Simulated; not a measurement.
Cost and result for the atomization energy of `FC1C=CC1` (10 atoms, 10 bonds).

```xyz
10

F     1.166    1.623    0.578
C     0.217    0.902   -0.115
C    -0.874    0.266    0.696
C    -0.576   -0.961    0.264
C     0.639   -0.534   -0.523
H    -0.122    1.526   -0.947
H    -1.646    0.679    1.333
H    -1.054   -1.926    0.387
H     1.596   -0.820   -0.081
H     0.653   -0.755   -1.594
```

The species carries charge 0 and has multiplicity 1. The geometry is a stationary point of PBE0-D4/def2-TZVP. Program: an electronic-structure code. All runs use 2 threads of a server CPU on a shared host. Times are those of one run each, without the atoms' runs, and a repeat can differ threefold. Electronic energies, without spin–orbit coupling; frozen cores. CCSD(T)/CBS adds CCSD(T) − MP2 in def2-TZVPP to the MP2 limit, and its time is that of the two runs behind it. T1 = 0.011.

CCSD(T)/CBS is a level of theory with its own doubt, some kJ/mol a heavy atom from the limit and from the frozen cores, so smaller differences don't rank the functionals.

| level | functions | wall time |
| --- | --- | --- |
| revPBE-D4/def2-TZVPP | 225 | 2.9 s |
| BLYP-D4/def2-TZVPP | 225 | 3.1 s |
| PBE-D4/def2-TZVPP (with forces) | 225 | 3.7 s |
| PBE0-D4/def2-TZVPP | 225 | 3.7 s |
| CAM-B3LYP-D4/def2-TZVPP | 225 | 4.4 s |
| r2SCAN-D4/def2-TZVPP (with forces) | 225 | 6.5 s |
| CCSD(T)/def2-SVP | 95 | 6.5 s |
| B2PLYP/def2-TZVPP | 225 | 9.5 s |
| PBE-QIDH/def2-TZVPP | 225 | 9.5 s |
| B97M-V/def2-TZVPP | 225 | 11 s |
| MP2/def2-QZVPP | 435 | 34 s |
| CCSD(T)/def2-TZVPP | 225 | 120 s |
| CCSD(T)/CBS(def2) | – | 2.5 min |

Problem. What atomization energy does each give, and how far from CCSD(T)/CBS? (Best estimate.)

Solution. The calculation gave: 
```tsv
level	atomization (kJ/mol)	difference from CCSD(T)/CBS	per bond
revPBE-D4/def2-TZVPP	4257.8	34.2	3.4
BLYP-D4/def2-TZVPP	4227.5	3.9	0.4
PBE-D4/def2-TZVPP (with forces)	4375.5	151.9	15.2
PBE0-D4/def2-TZVPP	4285.0	61.4	6.1
CAM-B3LYP-D4/def2-TZVPP	4247.5	23.9	2.4
r2SCAN-D4/def2-TZVPP (with forces)	4246.5	22.9	2.3
CCSD(T)/def2-SVP	4058.4	-165.2	-16.5
B2PLYP/def2-TZVPP	4191.1	-32.5	-3.2
PBE-QIDH/def2-TZVPP	4237.7	14.1	1.4
B97M-V/def2-TZVPP	4238.7	15.1	1.5
MP2/def2-QZVPP	4279.9	56.3	5.6
CCSD(T)/def2-TZVPP	4122.4	-101.2	-10.1
CCSD(T)/CBS(def2)	4223.6	0.0	0.0
```

In def2-TZVPP, CCSD(T) changes the Hartree–Fock value by +1033.5 kJ/mol (the triples alone add +70.9 kJ/mol) and MP2 changes it by +1131.6 kJ/mol; breaking electron pairs costs correlation energy, which Hartree–Fock lacks. At CCSD(T), def2-SVP lies −165.2 kJ/mol from the extrapolated value and def2-TZVPP −101.1 kJ/mol: correlation converges slowly with the basis, and small sets miss more of it in the bonded molecule than in its fragments. From PBE to PBE0 (25 % exact exchange), in def2-TZVPP and without D4, the atomization energy moves by −87.5 kJ/mol: exact exchange takes away binding that semilocal exchange gives to molecules.
